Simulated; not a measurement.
One elementary step

Start structure (Si₂NH₈, doublet), relaxed at PBE0-D4/def2-TZVP:

```xyz
11
angstrom
H -0.7592 1.0982 0.7852
Si 0.6755 1.4276 0.5065
N 1.6654 0.0995 0.0486
Si -1.9418 -1.2921 -0.4409
H 0.6888 2.4177 -0.6003
H 1.2401 2.0156 1.7483
H 1.5404 -0.3258 -0.8561
H 1.9174 -0.5940 0.7344
H -1.0288 -1.8388 0.5963
H -1.1716 -0.6488 -1.5389
H -2.8262 -2.3591 -0.9831
```

The step: SiNH₅ ([NH2][SiH3]) + SiH₃ → SiNH₄ ([NH2][SiH2]) + SiH₄; bonds formed: H1–Si4; bonds broken: H1–Si2. Basis: def2-TZVPP and def2-QZVPP; cores frozen in the correlated methods; orbitals are unrestricted. Extrapolation: Hartree–Fock as exp(−7.88 √X), correlation as X^−2.97. Energies below are by CCSD(T) at an estimated basis limit (MP2 extrapolated from triple and quadruple zeta, plus CCSD(T) − MP2 in triple zeta).

**Question.** What are the electronic barrier and the energy of the step, from the start structure to the end structure? (Judge from chemistry; the value comes from the calculation.)

**Answer.** The calculation gives: Barrier 50.1 kJ/mol; step energy -3.6 kJ/mol (downhill); reverse barrier, their difference, 53.7 kJ/mol. Barrier and step energy count from the start structure, the reverse barrier from the end structure.

The saddle point: One imaginary mode of 1018i cm⁻¹.
```csv
pair,start (Å),saddle (Å),end (Å)
H1–Si4,2.94,1.76,1.49
H1–Si2,1.50,1.82,3.20
```

Zero-point energy (harmonic, PBE0-D4): ZPE is 190.6 kJ/mol at the start and 178.2 kJ/mol at the saddle, so the barrier goes from 50.1 to 37.7 kJ/mol.

T1 diagnostic: at most 0.015. ⟨S²⟩ of the unrestricted Hartree–Fock references: 0.75 to 0.78 (a pure state has 0.75).

Radical steps of this kind take place in plasma deposition and etching.

Labels in which every atom is bracketed show which atoms are joined, not bond orders.

For scale, one of the runs: CCSD(T)/def2-TZVPP, 227 basis functions, launched by `dft run in.yaml --threads 4 --pin off --events-out ev --progress --plain --max-ram 9574MiB`. Hardware: 4 CPU threads of an Intel Xeon, shared host. Wall time 12 min; peak host memory 3.4 GiB.
